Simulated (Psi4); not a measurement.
**DSD-PBEP86/aug-cc-pVTZ (density fitting for correlation) run of SiH2 (SMILES [SiH2])**

What is the vertical electron affinity of SiH2 at DSD-PBEP86/aug-cc-pVTZ (density fitting for correlation)? 

The calculation is run with Psi4 1.11.

## (1) The molecule

SiH2 has 3 atoms, charge 0, and is taken as a singlet. SMILES: `[SiH2]`. The shape is that of a PBE0-D4/def2-TZVP optimisation.

Bond lengths: Si1–H2 1.525 Å, Si1–H3 1.525 Å. Angles: H2–Si1–H3 91.2°.

## (2) A single-point energy at DSD-PBEP86/aug-cc-pVTZ (density fitting for correlation)

h2si.xyz

```xyz
3
H2Si
Si    -0.491200     0.468600    -0.213600
H      0.840300     0.578600     0.522500
H     -0.349100    -1.047200    -0.308900
```

run.py

```python
import numpy as np
from ase.calculators.psi4 import Psi4
from ase.io import read

a = read('h2si.xyz')
calc = Psi4(atoms=a, method='dsd-pbep86', basis='aug-cc-pVTZ', memory='2200MB', num_threads=1, charge=0, multiplicity=1, label='calc')
calc.psi4.set_options({'puream': True, 'e_convergence': 1e-09, 'd_convergence': 1e-08, 'scf_type': 'pk', 'dft_radial_points': 99, 'dft_spherical_points': 590, 'num_frozen_docc': 5})
a.calc = calc

print(f'energy: {a.get_potential_energy():.6f} eV')
```

The run is started by

```bash
$ python run.py
```

calc.dat:

```text
[...]
  Running in c1 symmetry.
[...]
  Nuclear repulsion =    9.956246036569164
[...]
  Multiplicity = 1
[...]
  Nalpha       = 8
  Nbeta        = 8
[...]
    Number of basis functions: 96
[...]
   @RKS iter   1:  -290.26100259110439   -5.09822e-01   1.54813e-03 DIIS/ADIIS
[...]
   @RKS iter   8:  -290.26946015312507   -1.07434e-11   4.97815e-09 DIIS
[...]
    Orbital Energies [Eh]
    ---------------------
    Doubly Occupied:
       1A    -67.875544     2A     -5.856594     3A     -4.047000
       4A     -4.042909     5A     -4.041459     6A     -0.621697
       7A     -0.415068     8A     -0.310813
[...]
  @RKS Final Energy:  -290.26946015312507
   => Energetics <=
    Nuclear Repulsion Energy =              9.9562460365691638
    One-Electron Energy =                -421.6855431053495522
    Two-Electron Energy =                 127.5766167699838434
    DFT Exchange-Correlation Energy =      -6.1167798543285619
    Empirical Dispersion Energy =           0.0000000000000000
    VV10 Nonlocal Energy =                  0.0000000000000000
    Total Energy =                       -290.2694601531251237
[...]
 Multipole Moments:
 ------------------------------------------------------------------------------------
     Multipole            Electronic (a.u.)      Nuclear  (a.u.)        Total (a.u.)
 ------------------------------------------------------------------------------------
 L = 1.  Multiply by 2.5417464519 to convert [e a0] to [Debye]
 Dipole X            :         -1.2283089            1.2875349            0.0592260
 Dipole Y            :          1.1718235           -1.2282957           -0.0564722
 Dipole Z            :         -0.5341310            0.5598889            0.0257579
 Magnitude           :                                                    0.0857922
[...]
```

Standard output:

```text
energy: -7900.336307 eV
```

Run time: 14 s. Hardware: 1 thread of AMD EPYC 7R43 (Zen 3), shared host; peak memory 1.1 GiB.

## (3) The doublet anion

h2si.dat

```
memory 2200 mb

molecule {
  -1 2
  Si    -0.491200     0.468600    -0.213600
  H      0.840300     0.578600     0.522500
  H     -0.349100    -1.047200    -0.308900
  symmetry c1
  no_reorient
  no_com
}

set {
  basis aug-cc-pVTZ
  reference uks
  puream true
  e_convergence 1e-09
  d_convergence 1e-08
  scf_type pk
  dft_radial_points 99
  dft_spherical_points 590
  num_frozen_docc 5
  maxiter 100
}

e_tot, wfn = energy("dsd-pbep86", return_wfn=True)
```

The run is started by

```bash
$ psi4 h2si.dat h2si.out -n 1
```

h2si.out:

```text
[...]
  Running in c1 symmetry.
[...]
  Nuclear repulsion =    9.956246036569164
[...]
  Multiplicity = 2
[...]
  Nalpha       = 9
  Nbeta        = 8
[...]
    Number of basis functions: 96
[...]
   @UKS iter   1:  -290.24131467508226   -4.90134e-01   2.84201e-03 DIIS/ADIIS
[...]
   @UKS iter  12:  -290.30276929071687   -6.93490e-12   4.54930e-09 DIIS
[...]
   @S^2 Observed:                7.659295046E-01
[...]
    Orbital Energies [Eh]
    ---------------------
    Alpha Occupied:
       1A    -67.608651     2A     -5.591400     3A     -3.786126
       4A     -3.779156     5A     -3.777606     6A     -0.399140
       7A     -0.186471     8A     -0.085480     9A     -0.021859
    Alpha Virtual:
      10A      0.136220    11A      0.165302    12A      0.171301
      13A      0.171703    14A      0.188392    15A      0.259667
      16A      0.274892    17A      0.279611    18A      0.279630
      19A      0.280546    20A      0.296266    21A      0.382636
      22A      0.395656    23A      0.409925    24A      0.415817
      25A      0.452981    26A      0.458074    27A      0.466413
[...]
  @UKS Final Energy:  -290.30276929071687
   => Energetics <=
    Nuclear Repulsion Energy =              9.9562460365691638
    One-Electron Energy =                -425.7612606000418509
    Two-Electron Energy =                 131.6767518687101983
    DFT Exchange-Correlation Energy =      -6.1745065959543473
    Empirical Dispersion Energy =           0.0000000000000000
    VV10 Nonlocal Energy =                  0.0000000000000000
    Total Energy =                       -290.3027692907168671
[...]
 Multipole Moments:
 ------------------------------------------------------------------------------------
     Multipole            Electronic (a.u.)      Nuclear  (a.u.)        Total (a.u.)
 ------------------------------------------------------------------------------------
 L = 1.  Multiply by 2.5417464519 to convert [e a0] to [Debye]
 Dipole X            :         12.9735193          -12.0670351            0.9064841
 Dipole Y            :        -12.3765724           11.5118336           -0.8647387
 Dipole Z            :          5.6415836           -5.2473915            0.3941921
 Magnitude           :                                                    1.3133446
[...]
```

It took 20 s on 1 thread of AMD EPYC 7R43 (Zen 3), shared host; peak memory 1 GiB.

## (4) Outcome

At DSD-PBEP86/aug-cc-pVTZ (density fitting for correlation), 5 core orbitals frozen:

| quantity | value |
| --- | --- |
| singlet SiH2: total energy | -290.33201 Eh |
| singlet SiH2: HOMO energy (SCF part's orbitals) | -8.46 eV |
| singlet SiH2: LUMO energy (SCF part's orbitals) | -1.22 eV |
| singlet SiH2: HOMO–LUMO gap (SCF part's orbitals) | 7.24 eV |
| doublet anion: total energy | -290.37340 Eh |
| doublet anion: HOMO energy (SCF part's orbitals) (highest over α and β) | -0.59 eV |
| doublet anion: LUMO energy (SCF part's orbitals) (lowest over α and β) | 3.71 eV |
| doublet anion: ⟨S²⟩ | 0.766 |
| vertical electron affinity (to the doublet anion) | 1.126 eV |

In words: At fixed nuclei the extra electron is bound by 1.13 eV (109 kJ/mol).
